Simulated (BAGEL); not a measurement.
**One shape, several levels: CH3LiS (SMILES [Li][S]C)**

Aim: a comparison of 6 runs (HF/3-21G, HF/def2-SVP, PBE0/def2-SVP, RI-MP2/3-21G, CASCI(4 orbitals)/def2-SV(P), RI-MP2/cc-pV(D+d)Z) of CH3LiS. 

The results are computed with BAGEL 1.2.2.

4 further runs of the same task are left out: 4 set aside as unsound or not needed.

## (1) The structure to begin with

CH3LiS has 6 atoms, charge 0, and is taken as a singlet. As SMILES, `[Li][S]C`. The coordinates come from a PBE0-D4/def2-TZVP relaxation.

Bond lengths: Li1–S2 2.134 Å, S2–C3 1.823 Å, C3–H4 1.092 Å, C3–H5 1.091 Å, C3–H6 1.092 Å. Angles: Li1–S2–C3 108.6°, S2–C3–H4 112.0°, S2–C3–H5 108.5°, S2–C3–H6 111.8°, H4–C3–H5 107.8°, H4–C3–H6 108.8°, H5–C3–H6 107.8°.

## (2) A single-point energy at HF/3-21G (run 1)

Contents of calc.json:

```json
{ "bagel" : [

{
  "title" : "molecule",
  "basis" : "3-21g",
  "df_basis" : "qzvpp-jkfit",
  "angstrom" : true,
  "geometry" : [
    { "atom" : "Li", "xyz" : [   -0.494400,   -2.350700,    1.017300 ] },
    { "atom" : "S", "xyz" : [   -1.086700,   -0.738300,   -0.248500 ] },
    { "atom" : "C", "xyz" : [    0.207600,    0.544000,   -0.201600 ] },
    { "atom" : "H", "xyz" : [    1.180800,    0.155200,   -0.507000 ] },
    { "atom" : "H", "xyz" : [   -0.067000,    1.338000,   -0.897700 ] },
    { "atom" : "H", "xyz" : [    0.301800,    0.987700,    0.791300 ] }
  ]
},
{
  "title" : "hf",
  "charge" : 0,
  "df" : false
},
{
  "title" : "print",
  "file" : "orbitals.molden",
  "orbitals" : true
}

]}
```

Command:

```console
BAGEL_NUM_THREADS=1 BAGEL calc.json > calc.out
```

The log of the run:

```text
* using 1 threads per process

  ===============================================================
  ===============================================================

  *** Geometry ***

  { "atom" : "Li", "xyz" : [     -0.934281,     -4.442179,      1.922418 ] },
  { "atom" : "S", "xyz" : [     -2.053565,     -1.395185,     -0.469597 ] },
  { "atom" : "C", "xyz" : [      0.392307,      1.028011,     -0.380969 ] },
  { "atom" : "H", "xyz" : [      2.231389,      0.293285,     -0.958091 ] },
  { "atom" : "H", "xyz" : [     -0.126612,      2.528454,     -1.696407 ] },
  { "atom" : "H", "xyz" : [      0.570319,      1.866482,      1.495340 ] },

  Number of auxiliary basis functions:      308

  Since a DF basis is specified, we compute 2- and 3-index integrals:
    o Being stored without compression. Storage requirement is 0.003 GB

  Number of basis functions:       37
  Number of electrons      :       28

    * METHOD: MOLECULE                             0.05

  *** RHF ***

  === Nuclear Repulsion ===
    64.1131714385

      * DIIS with orbital gradients will be used.

  === RHF iteration (3-21g) ===
      0       -440.36043938          0.03225446           0.02
      1       -442.24951072          0.02248101           0.02
      2       -442.38575173          0.00491726           0.02
      3       -442.39401093          0.00117974           0.02
      4       -442.39451535          0.00053891           0.02
      5       -442.39461498          0.00016804           0.02
      6       -442.39462728          0.00003296           0.02
      7       -442.39462807          0.00001174           0.02
      8       -442.39462816          0.00000336           0.02
      9       -442.39462817          0.00000094           0.02
     10       -442.39462817          0.00000025           0.02
     11       -442.39462817          0.00000010           0.02
     12       -442.39462817          0.00000003           0.02
     13       -442.39462817          0.00000001           0.02
    * SCF iteration converged.

    * Permanent dipole moment:
           (   -1.148319,     1.888518,    -1.752607) a.u.

    * METHOD: HF                                   0.29

    * METHOD: PRINT                                0.00

  ===============================================================
```

It took 0.52 s on 1 thread of AMD EPYC 9R45 (Zen 5), shared host.

## (3) The energy at HF/def2-SVP (run 2)

Contents of input.json:

```json
{ "bagel": [

{
  "title": "molecule",
  "basis": "svp",
  "df_basis": "qzvpp-jkfit",
  "geometry": [
    { "atom": "Li", "xyz": [ -0.93428060, -4.44217920,  1.92241839 ] },
    { "atom": "S", "xyz": [ -2.05356538, -1.39518480, -0.46959694 ] },
    { "atom": "C", "xyz": [  0.39230714,  1.02801101, -0.38096879 ] },
    { "atom": "H", "xyz": [  2.23138861,  0.29328549, -0.95809115 ] },
    { "atom": "H", "xyz": [ -0.12661165,  2.52845355, -1.69640714 ] },
    { "atom": "H", "xyz": [  0.57031934,  1.86648249,  1.49534028 ] }
  ]
},
{
  "title": "hf",
  "df": false
},
{
  "title": "print",
  "file": "orbitals.molden",
  "orbitals": true
}

]}
```

Command:

```console
BAGEL_NUM_THREADS=1 BAGEL input.json > input.out
```

The log of the run:

```text
* using 1 threads per process

  ===============================================================
  ===============================================================

  *** Geometry ***

  { "atom" : "Li", "xyz" : [     -0.934281,     -4.442179,      1.922418 ] },
  { "atom" : "S", "xyz" : [     -2.053565,     -1.395185,     -0.469597 ] },
  { "atom" : "C", "xyz" : [      0.392307,      1.028011,     -0.380969 ] },
  { "atom" : "H", "xyz" : [      2.231389,      0.293285,     -0.958091 ] },
  { "atom" : "H", "xyz" : [     -0.126612,      2.528454,     -1.696407 ] },
  { "atom" : "H", "xyz" : [      0.570319,      1.866482,      1.495340 ] },

  Number of auxiliary basis functions:      308

  Since a DF basis is specified, we compute 2- and 3-index integrals:
    o Being stored without compression. Storage requirement is 0.008 GB

  Number of basis functions:       56
  Number of electrons      :       28

    * METHOD: MOLECULE                             0.06

  *** RHF ***

  === Nuclear Repulsion ===
    64.1131714955

      * DIIS with orbital gradients will be used.

  === RHF iteration (svp) ===
      0       -441.55502687          0.02760322           0.07
      1       -444.17296796          0.02596826           0.07
      2       -444.41889256          0.00893085           0.07
      3       -444.45595786          0.00146573           0.07
      4       -444.45724805          0.00072837           0.07
      5       -444.45745970          0.00017686           0.07
      6       -444.45748118          0.00003779           0.07
      7       -444.45748265          0.00001145           0.07
      8       -444.45748280          0.00000393           0.07
      9       -444.45748281          0.00000138           0.06
     10       -444.45748282          0.00000042           0.06
     11       -444.45748282          0.00000013           0.06
     12       -444.45748282          0.00000005           0.06
     13       -444.45748282          0.00000002           0.06
     14       -444.45748282          0.00000001           0.06
    * SCF iteration converged.

    * Permanent dipole moment:
           (   -0.988822,     1.875240,    -1.649009) a.u.

    * METHOD: HF                                   1.07

    * METHOD: PRINT                                0.00

  ===============================================================
```

It took 1.3 s on 1 thread of AMD EPYC 9R45 (Zen 5), shared host.

Runs 3 to 5 aren't shown in full; the table further down has their settings and results.

## (4) The energy at RI-MP2/cc-pV(D+d)Z (density fitting with svp-jkfit, cc-pvtz-ri for correlation) (run 6)

Contents of input.json:

```json
{ "bagel" : [

{
  "title" : "molecule",
  "basis" : "cc-pv_d+d_z.json",
  "df_basis" : "svp-jkfit",
  "angstrom" : true,
  "geometry" : [
    { "atom" : "Li", "xyz" : [      -0.494400,      -2.350700,       1.017300 ] },
    { "atom" : "S", "xyz" : [      -1.086700,      -0.738300,      -0.248500 ] },
    { "atom" : "C", "xyz" : [       0.207600,       0.544000,      -0.201600 ] },
    { "atom" : "H", "xyz" : [       1.180800,       0.155200,      -0.507000 ] },
    { "atom" : "H", "xyz" : [      -0.067000,       1.338000,      -0.897700 ] },
    { "atom" : "H", "xyz" : [       0.301800,       0.987700,       0.791300 ] }
  ]
},

{ "title" : "hf" },

{ "title" : "mp2", "ncore" : 6, "aux_basis" : "cc-pvtz-ri" }

]}
```

The basis set cc-pV(D+d)Z is read from a file made from the Basis Set Exchange's data (not shown).

Command:

```console
BAGEL_NUM_THREADS=1 BAGEL input.json > input.out
```

The log of the run:

```text
* using 1 threads per process

  ===============================================================
  ===============================================================

  *** Geometry ***

  { "atom" : "Li", "xyz" : [     -0.934281,     -4.442179,      1.922418 ] },
  { "atom" : "S", "xyz" : [     -2.053565,     -1.395185,     -0.469597 ] },
  { "atom" : "C", "xyz" : [      0.392307,      1.028011,     -0.380969 ] },
  { "atom" : "H", "xyz" : [      2.231389,      0.293285,     -0.958091 ] },
  { "atom" : "H", "xyz" : [     -0.126612,      2.528454,     -1.696407 ] },
  { "atom" : "H", "xyz" : [      0.570319,      1.866482,      1.495340 ] },

  Number of auxiliary basis functions:      308

  Since a DF basis is specified, we compute 2- and 3-index integrals:
    o Being stored without compression. Storage requirement is 0.011 GB

  Number of basis functions:       66
  Number of electrons      :       28

    * METHOD: MOLECULE                             0.07

  *** RHF ***

  === Nuclear Repulsion ===
    64.1131714385

      * DIIS with orbital gradients will be used.

  === RHF iteration (cc-pv_d+d_z.json) ===
      0       -444.55137416          0.01304935           0.01
      1       -444.61246419          0.00623472           0.01
      2       -444.62375091          0.00144124           0.01
      3       -444.62470467          0.00028343           0.01
      4       -444.62476275          0.00009061           0.01
      5       -444.62477294          0.00003539           0.01
      6       -444.62477478          0.00001259           0.01
      7       -444.62477501          0.00000373           0.01
      8       -444.62477503          0.00000127           0.01
      9       -444.62477503          0.00000036           0.01
     10       -444.62477503          0.00000010           0.01
     11       -444.62477503          0.00000003           0.01
     12       -444.62477503          0.00000001           0.01
     13       -444.62477503          0.00000000           0.01
    * SCF iteration converged.

    * Permanent dipole moment:
           (   -1.009392,     1.833816,    -1.639211) a.u.

    * METHOD: HF                                   0.23

  *** RHF ***

  === Nuclear Repulsion ===
    64.1131714385

      * DIIS with orbital gradients will be used.

  === RHF iteration (cc-pv_d+d_z.json) ===
      0       -444.62477503          0.00000000           0.01
    * SCF iteration converged.

    * Permanent dipole moment:
           (   -1.009392,     1.833816,    -1.639211) a.u.

  === DF-MP2 calculation ===

    * freezing 6 orbitals
  Number of auxiliary basis functions:      374

  Since a DF basis is specified, we compute 2- and 3-index integrals:
    o Being stored without compression. Storage requirement is 0.013 GB

  Number of basis functions:       66
  Number of electrons      :       28

    * 3-index integral transformation done
    * assembly done

      MP2 correlation energy:   -0.2906240399      0.10

      MP2 total energy:       -444.9153990682

    * METHOD: MP2                                  0.13

  ===============================================================
```

It took 0.62 s on 1 thread of AMD EPYC 9R45 (Zen 5), shared host.

## (5) All runs side by side

```csv
run,level,integral approximation,task,energy (Eh),dipole moment (D),wall time
1,HF/3-21G,none,energy,-442.394628,7.17,0.52 s
2,HF/def2-SVP,none,energy,-444.457483,6.83,1.3 s
3,PBE0/def2-SVP (density fitting with qzvpp-jkfit),qzvpp-jkfit,gradient,-445.276425,6.37,3.6 s
4,RI-MP2/3-21G (density fitting with qzvpp-jkfit),qzvpp-jkfit,gradient,-442.545310,6.63,0.48 s
5,CASCI(4 orbitals)/def2-SV(P) (density fitting with svp-jkfit),svp-jkfit,energy,-444.449013,6.84,0.38 s
6,"RI-MP2/cc-pV(D+d)Z (density fitting with svp-jkfit, cc-pvtz-ri for correlation)",svp-jkfit,energy,-444.915399,–,0.62 s
```

## (6) Outcome

| quantity | value |
| --- | --- |
| run 6: total energy | -444.91540 Eh |
| run 6: correlation energy (6 core orbitals frozen) | -290.6 mEh |

What this shows: Over runs 1, 2, 3, 4, 5 the dipole moment (its size) runs from 6.37 D (PBE0/def2-SVP) to 7.17 D (HF/3-21G). The two ends differ in method and basis. All runs together took 6.9 s, the longest 3.6 s.
